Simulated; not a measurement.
System: rock-salt RbI. Method: HSE06 (PAW).

Run with plane-wave cutoff 460 eV, 6×6×6 k mesh, Fermi–Dirac smearing 0.01 eV, scalar-relativistic PAW data made under PBE.

On both sides of the equilibrium volume: at 50.299 Å³/atom the pressure is 0.27 GPa and the direct gap at Γ 4.852 eV; at 52.878 Å³/atom they are -0.23 GPa and 4.739 eV. The fitted bulk modulus is 9.91 GPa.

Question: Work out the volume deformation potential of this gap and its pressure coefficient, in two ways.

Answer: a_V = dE_g/d ln V = (4.739 − 4.852)/ln(52.878/50.299) = -2.26 eV. Since dP = −B d ln V, dE_g/dP = −a_V/B = 228 meV/GPa. Straight from the pressures: (4.852 − 4.739)/(0.27 − (-0.23)) = 226 meV/GPa. At this level and over this range the gap at Γ widens under pressure.

Spin–orbit coupling is not included; with these elements it can move the gap by several tenths of an eV or more.
